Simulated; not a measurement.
Bond length: HF/STO-3G against CCSD(T) for 9 species with B–H bonds (Å; each level at its own relaxed geometries; where no basis is named, def2-TZVP; correlated levels with the program's default frozen cores; DFT functionals carry a dispersion term only where D3 is named; B3LYP without a tag has the VWN-RPA local term).

```tsv
species	quantity	HF/STO-3G	B3LYP/6-31G*	CCSD(T)	HF/STO-3G − CCSD(T)
BH2(CH3), singlet	mean B–H bond	1.162	1.199	1.198	-0.036
BH3, singlet	mean B–H bond	1.160	1.194	1.193	-0.033
iminoborane, singlet	mean B–H bond	1.141	1.172	1.173	-0.032
BH2F, singlet	mean B–H bond	1.167	1.196	1.195	-0.028
[BH(OH)]+, singlet	mean B–H bond	1.168	1.174	1.174	-0.007
[BH(NH2)]+, singlet	mean B–H bond	1.168	1.173	1.173	-0.005
[BFH]+, singlet	mean B–H bond	1.181	1.180	1.179	+0.002
[BClH]+, singlet	mean B–H bond	1.180	1.176	1.175	+0.005
[BH2]+, singlet	mean B–H bond	1.186	1.178	1.177	+0.009
```

Over these rows HF/STO-3G lies above CCSD(T) in 3 and below it in 6. Mean signed difference -0.014 Å (median -0.007), mean absolute 0.017 Å. Range: -0.036 (BH2(CH3), singlet) to +0.009 ([BH2]+, singlet); nearest: [BFH]+, singlet. Mean absolute difference of the other levels: B3LYP/6-31G* 0.001. Closest to frozen-core CCSD(T)/def2-TZVP on these rows: B3LYP/6-31G* (levels within 20 % of the best count alike).

CCSD(T) is a level with limits of its own, so these are differences from it and not errors. How the rows were picked: each rests on the lowest structure that CCSD(T) found for a species, here main-group singlets alone whose bonds of this kind lie within 0.06 Å of each other, and only if it has the bonds drawn (isomer and cluster sets apart). 11 such values of this class stand on points that pass the checks (modes over 15 cm⁻¹, clear bonding, no singlet with degenerate open orbitals and, where defined, T1 under 0.022 for singlets or 0.03 for open shells and <S²> within 0.1 of the pure value); d metals and atoms beyond krypton are not taken. For 9 of them HF/STO-3G reaches like points (same bonds, angles within 12°, torsions within 30°, angle sums at three-coordinate atoms within 8°) that pass too; the other 2 are left out, so the spread may be understated. All of them are shown. Differences are taken before rounding.
